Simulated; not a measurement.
A nudged elastic band was laid between two geometries of C3H6OS (11 atoms, charge 0, multiplicity 1).

Method: RKS PBE/def2-SVP.

```
movable images  : 7
climbing image  : yes
spring          : 5.0 eV/Å²
optimiser       : quadratic models (default)
start path      : through a guess of the saddle point
force threshold : 0.03 eV/Å
iteration limit : 60
end points      : relaxed
```

First end point:

```xyz
11
Properties=species:S:1:pos:R:3
C -1.022 -0.917 0.099
C 0.088 0.088 0.294
O 0.844 -0.244 1.405
C 0.734 0.738 -0.880
S -0.331 1.907 0.059
H -1.665 -0.953 0.999
H -0.581 -1.925 -0.048
H -1.641 -0.658 -0.779
H 1.439 0.510 1.588
H 1.823 0.920 -0.825
H 0.378 0.477 -1.893
```

Last end point:

```xyz
11
Properties=species:S:1:pos:R:3
C -1.029 -0.953 0.301
C 0.229 -0.159 0.457
O 0.985 -0.610 1.498
C 0.619 0.896 -0.313
S -0.393 1.636 -1.564
H -1.683 -0.819 1.188
H -0.786 -2.033 0.241
H -1.577 -0.637 -0.605
H 1.783 -0.050 1.559
H 1.577 1.397 -0.078
H 0.341 1.276 -2.663
```

(1) Which bonds break or form, and what moves?

(2) Give the energies along the band, and the barrier.

(3) What is the geometry of the highest image?

(4) What are the harmonic wavenumbers there?

Answers

(1) Bonds broken: C2–S5, C4–H11. Bonds formed: S5–H11.

(2) It converged. The highest image is number 4 of 0 to 8, 1.51 eV above the first end and 1.52 eV above the last; the last end lies 0.00 eV below the first. A vibrational analysis at the climbing image gives one clearly imaginary mode, 434i cm⁻¹: a first-order saddle point. The orbitals stay closed-shell, which can raise the energy where a bond breaks towards radicals; this wasn't checked here.

```tsv
image	path coordinate (Å)	energy (eV)	C2–S5 (Å)	C4–H11 (Å)	S5–H11 (Å)
0	0.00	0.00	1.88	1.11	2.52
1	0.74	0.10	1.91	1.10	2.54
2	1.48	0.62	2.16	1.10	2.53
3	2.23	1.37	2.63	1.11	2.39
4	2.97	1.51	2.88	1.16	1.83
5	3.56	0.93	2.78	1.73	1.39
6	4.14	0.15	2.75	2.25	1.36
7	4.73	0.02	2.76	2.39	1.37
8	5.32	0.00	2.77	2.40	1.37
```

(3) 
```xyz
11
Properties=species:S:1:pos:R:3
C -1.024 -0.919 0.195
C 0.263 -0.199 0.319
O 1.174 -0.769 1.125
C 0.534 0.999 -0.391
S -0.741 1.988 -1.256
H -1.802 -0.375 0.778
H -0.948 -1.961 0.557
H -1.384 -0.867 -0.855
H 1.959 -0.184 1.178
H 1.480 1.512 -0.109
H 0.554 0.719 -1.520
```

(4) 434i, 108, 186, 199, 402, 418, 466, 548, 701, 777, 865, 975, 976, 1074, 1151, 1217, 1313, 1345, 1364, 1440, 1512, 2571, 2952, 2980, 3017, 3100, 3619 cm⁻¹.

Run time: 9.3 min on 2 threads of Arm Neoverse N1, with other jobs on the host, peak memory 0.15 GiB.
